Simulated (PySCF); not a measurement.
Gas-phase reaction: C4H2 + C4H6 (cyclic) ⇌ 4 C2H2 (acetylene)

Energies from PySCF, thermal terms from the rigid-rotor harmonic-oscillator model, ideal gas at 1 bar. 'Table' is the NASA 1993 thermochemical table (part measured, part estimated). After a fit of one offset per element over all species, the range-separated, M06-2X, PBE0/def2-QZVP and CCSD(T)/def2-TZVPP enthalpies, where run, lie to one side of the table for C4H2 (+23 kJ/mol): a fault of the table's entry, another state or a shared error of the levels is possible; this was not checked at source. † marks an energy on the PBE0/def2-TZVP geometry and frequencies; other levels use their own. MP2 and CCSD(T) freeze the core. 6-31G* has spherical d functions here. All species are closed-shell singlets. B3LYP is the form with VWN-RPA correlation. MP2 isn't extrapolated to the basis-set limit; its ΔH°(298 K) is 334.2 kJ in def2-SVP and 308.6 kJ in def2-TZVPP. CCSD(T) isn't extrapolated to the basis-set limit; its ΔH°(298 K) is 321.8 kJ in def2-SVP and 293.8 kJ in def2-TZVPP. The harmonic model lacks anharmonicity and excited electronic states, which grow with temperature; levels with a mode under 35 cm⁻¹ are left out. The table's entry may be an old estimate for C4H2, C4H6 (cyclic) (not checked at source).

```tsv
level	ΔH°(298 K), kJ	minus table	ΔG°(600 K), kJ
table	306.1	-	127.7
B3LYP/6-31G*	368.6	62.5	183.5
CCSD(T)/def2-SVP†	321.8	15.7	142.8
CCSD(T)/def2-TZVPP†	293.8	-12.3	114.8
HF/6-31G*	300.5	-5.6	121.2
HF/def2-TZVP†	245.1	-61.0	66.0
M06-2X/def2-TZVP†	309.3	3.2	130.3
MP2/def2-TZVPP†	308.6	2.5	129.5
PBE/def2-SVP	415.3	109.2	236.9
PBE0/def2-QZVP†	371.1	65.0	192.0
PBE0/def2-TZVP	376.4	70.3	197.4
r2SCAN/def2-TZVP†	354.9	48.8	175.8
```
